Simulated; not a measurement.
Results of PBEsol-D3(BJ) (PAW) for solid chlorine.

Input file:

Input:
```yaml
crystal:
  lattice:
    - [1.9026852847, -3.18029353, 0.0]
    - [1.9026852847, 3.18029353, 0.0]
    - [0.0, 0.0, 7.8886271408]
  atoms:
    - { symbol: Cl, position: [0.867845156, 0.867845156, 0.8877865382] }
    - { symbol: Cl, position: [0.632154844, 0.632154844, 0.3877865382] }
    - { symbol: Cl, position: [0.367845156, 0.367845156, 0.6122134618] }
    - { symbol: Cl, position: [0.132154844, 0.132154844, 0.1122134618] }
basis:
  ecutwfc: 520
  ecutrho_ratio: 4
  xc_grid: 2
kpoints:
  mp_grid: { grid: [10, 10, 4] }
  band_path:
    path:
      - [0.0, 0.0, 0.0]
      - [0.055556, -0.055556, 0.0]
      - [0.111111, -0.111111, 0.0]
      - [0.166667, -0.166667, 0.0]
      - [0.222222, -0.222222, 0.0]
      - [0.277778, -0.277778, 0.0]
      - [0.333333, -0.333333, 0.0]
      - [0.388889, -0.388889, 0.0]
      - [0.444444, -0.444444, 0.0]
      - [0.5, -0.5, 0.0]
      - [0.540129, -0.459871, 0.0]
      - [0.580259, -0.419741, 0.0]
      - [0.620388, -0.379612, 0.0]
      - [0.660517, -0.339483, 0.0]
      - [0.339483, 0.339483, 0.0]
      - [0.308621, 0.308621, 0.0]
      - [0.277759, 0.277759, 0.0]
      - [0.246897, 0.246897, 0.0]
      - [0.216035, 0.216035, 0.0]
      - [0.185172, 0.185172, 0.0]
      - [0.15431, 0.15431, 0.0]
      - [0.123448, 0.123448, 0.0]
      - [0.092586, 0.092586, 0.0]
      - [0.061724, 0.061724, 0.0]
      - [0.030862, 0.030862, 0.0]
      - [0.0, 0.0, 0.166667]
      - [0.0, 0.0, 0.333333]
      - [0.0, 0.0, 0.5]
      - [0.030862, 0.030862, 0.5]
      - [0.061724, 0.061724, 0.5]
      - [0.092586, 0.092586, 0.5]
      - [0.123448, 0.123448, 0.5]
      - [0.15431, 0.15431, 0.5]
      - [0.185172, 0.185172, 0.5]
      - [0.216035, 0.216035, 0.5]
      - [0.246897, 0.246897, 0.5]
      - [0.277759, 0.277759, 0.5]
      - [0.308621, 0.308621, 0.5]
      - [0.339483, 0.339483, 0.5]
      - [0.660517, -0.339483, 0.5]
      - [0.620388, -0.379612, 0.5]
      - [0.580259, -0.419741, 0.5]
      - [0.540129, -0.459871, 0.5]
      - [0.5, -0.5, 0.5]
      - [0.5, -0.5, 0.333333]
      - [0.5, -0.5, 0.166667]
      - [0.055556, 0.0, 0.0]
      - [0.111111, 0.0, 0.0]
      - [0.166667, 0.0, 0.0]
      - [0.222222, 0.0, 0.0]
      - [0.277778, 0.0, 0.0]
      - [0.333333, 0.0, 0.0]
      - [0.388889, 0.0, 0.0]
      - [0.444444, 0.0, 0.0]
      - [0.5, 0.0, 0.0]
      - [0.5, 0.0, 0.166667]
      - [0.5, 0.0, 0.333333]
      - [0.5, 0.0, 0.5]
      - [0.444444, 0.0, 0.5]
      - [0.388889, 0.0, 0.5]
      - [0.333333, 0.0, 0.5]
      - [0.277778, 0.0, 0.5]
      - [0.222222, 0.0, 0.5]
      - [0.166667, 0.0, 0.5]
      - [0.111111, 0.0, 0.5]
      - [0.055556, 0.0, 0.5]
      - [0.055556, -0.055556, 0.5]
      - [0.111111, -0.111111, 0.5]
      - [0.166667, -0.166667, 0.5]
      - [0.222222, -0.222222, 0.5]
      - [0.277778, -0.277778, 0.5]
      - [0.333333, -0.333333, 0.5]
      - [0.388889, -0.388889, 0.5]
      - [0.444444, -0.444444, 0.5]
    npoints: 1
hamiltonian:
  xc: pbesol
  dispersion: d3bj
  pseudopotentials: { kind: paw }
scf:
  occupations: { method: fermi_dirac, width: 0.01 }
  convergence: { dr2_threshold: 0.0000000004 }
output:
  forces: true
  stress: true
  eigenvalues: true
  write_bands: true
```

Output (set-up and result lines):

```
Crystal: 4 atoms, lattice volume = 95.470 Å³
Basis set: ecut = 520 eV, 2545 PW (Γ), exchange–correlation on 60×60×120 points (8 copies of the dense FFT grid, shifted against one another)
Bands: 18, of which v1, the nominal top of the filled ones, is band 14 counted from 1 (13 counted from 0)
Symmetry: 8 space group operations
Space group: Cmce (ITA 64), of the structure as read, at distance tolerance 4.6e-5 Å
k-points: 93 of 400
Functional: x = pbesol(κ = 0.804, μ = 0.12345679012345678), c = pbesol(β = 0.046)
SCF iter   1: F=—  HF=-4243.804747 eV  |F-HF|=—  |Δ(HF+E_count)|=         —  Δρ=4.22e-3  dr2=1.59e-2
SCF iter   2: F=—  HF=-4243.802117 eV  |F-HF|=—  |Δ(HF+E_count)|=   2.63e-3  Δρ=2.15e-3  dr2=4.08e-3
  ...
SCF iter   6: F=—  HF=-4243.801850 eV  |F-HF|=—  |Δ(HF+E_count)|=   4.82e-7  Δρ=4.59e-6  dr2=1.38e-8
SCF iter   7: F=-4243.801850 eV  HF=-4243.801850 eV  |F-HF|=2.76e-10  |Δ(HF+E_count)|=   3.85e-8  Δρ=5.02e-7  dr2=1.80e-10
SCF 1 converged in 7 iterations: F = -4243.801850 eV  dr2 = 1.80e-10
SCF converged after 7 iterations
Free energy (F): -4243.801850 eV
Internal energy: -4243.801850 eV  (E = F + TS)
E sigma→0 (E₀):  -4243.801850 eV
Fermi energy:    3.354614 eV
--- Forces (eV/Å), atoms counted from 1 ---
  atom   1  Cl    -0.00099217     0.00000000    -0.00202346
  atom   2  Cl     0.00099217    -0.00000000    -0.00202346
  atom   3  Cl    -0.00099217     0.00000000     0.00202346
  atom   4  Cl     0.00099217    -0.00000000     0.00202346
--- Stress (GPa, compression-positive) ---
       -0.005251       0.000000      -0.000000
        0.000000      -0.013492       0.000000
       -0.000000       0.000000      -0.000885
  P = ⅓ Tr σ = -0.0065 GPa (-0.065 kbar)
```

The PAW data were made under PBE.
